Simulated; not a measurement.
Heating and cooling a random packing of B$_{9}$W

A packing of 20 atoms, thrown in at random and pushed apart as soft spheres with like charges further apart (18 B, 2 W) went through Langevin stages in a fixed cell of 7.99 Å³/atom, at one k point, without spin and with a Fermi–Dirac width of kT (0.05 eV at least). Computed with DFT PBE, scalar-relativistic, plane waves, PAW.

```csv
thermostat (K),duration (fs),friction (1/fs),cutoff (eV),mean T (K),mean P (GPa),mean square displacement (Å²)
3600,36,0.030,320,3680,24.1,0.39
3600,375,0.030,420,4042,19.6,2.96
2590,375,0.030,420,2361,12.8,1.94
1440,375,0.030,420,1338,15.4,0.62
300,375,0.030,420,271,7.2,0.13
```

Means run over the second half of a stage; pressure includes the kinetic part; displacements count from the stage's start, the atoms' common shift taken off.

Cell and atoms were then relaxed on coarser meshes and computed once more: Settings: cutoff 420 eV, Γ-centred mesh 6×6×7 on the computed 20-atom cell, Gaussian smearing of 0.10 eV; no spin polarisation.

**Question.** What structure is left?

**Answer.** One draw of many: 8.01 Å³/atom with no gap on the mesh, 0.27 eV/atom above the elements' standard states (static lattices, no corrections for gases) (a random packing after short dynamics, relaxed).

Counting as bonded all pairs within 1.2 times the summed covalent radii:

| atom → neighbour | mean count | mean length (Å) | spread (Å) |
| --- | --- | --- | --- |
| B → B | 5.00 | 1.79 | 0.07 |
| B → W | 1.39 | 2.46 | 0.23 |
| W → B | 12.50 | 2.46 | 0.23 |
| W → W | 2.00 | 3.11 | 0.08 |

Angles between all pairs of such bonds at an atom (mean ± spread): 100 ± 30° at B, 94 ± 35° at W.

```
B W
1.0
     5.56812    0.16564   -0.44175
     0.18462    5.68126    0.25352
    -0.46612    0.23948    5.11957
B W
18 2
Direct
  0.04156 0.75965 0.80427
  0.48837 0.54847 0.53262
  0.42467 0.80713 0.30779
  0.54435 0.55308 0.87556
  0.00257 0.83447 0.47400
  0.30329 0.64911 0.01573
  0.90644 0.58572 0.30950
  0.58540 0.29595 0.71339
  0.21520 0.56674 0.31298
  0.57596 0.27268 0.07152
  0.79023 0.71714 0.96108
  0.76999 0.35548 0.46910
  0.34862 0.28044 0.45024
  0.27439 0.23161 0.08168
  0.72115 0.85450 0.23354
  0.19085 0.04401 0.33257
  0.84507 0.11622 0.30621
  0.04197 0.49787 0.01344
  0.92572 0.10529 0.90520
  0.39569 0.93056 0.74154
```

The final mesh leaves forces up to 0.19 eV/Å and stresses up to 0.4 GPa: the relaxation ran on a coarser mesh, so the cell's shape, its bonds and its energy belong partly to that mesh.

Spin-orbit coupling is left out, which matters for the bands of heavy elements.

Cost: 6 runs of about 29 core-minutes in all (earlier runs that led there not counted), on Intel Xeon Platinum 8488C (Sapphire Rapids) (shared hosts).